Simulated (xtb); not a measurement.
xtb input:

```bash
xtb mol.xyz --gfn 2 --sp --chrg 0 --uhf 1
```
mol.xyz:
```
8

O     -0.00967373     0.04563775     1.10330363
C      0.00178170     1.15541318     0.29161270
C     -0.00658038    -1.04837760     0.29156764
C      0.01154327     0.72839088    -0.98368653
C      0.00648472    -0.69033507    -1.02009325
H      0.00104465     2.11115768     0.78054654
H     -0.01464815    -2.00173065     0.79019247
H      0.01161747    -1.34507735    -1.87357137
```

Problem. What final total energy does it print?

Solution. -14.02212 Eh (GFN2-xTB).
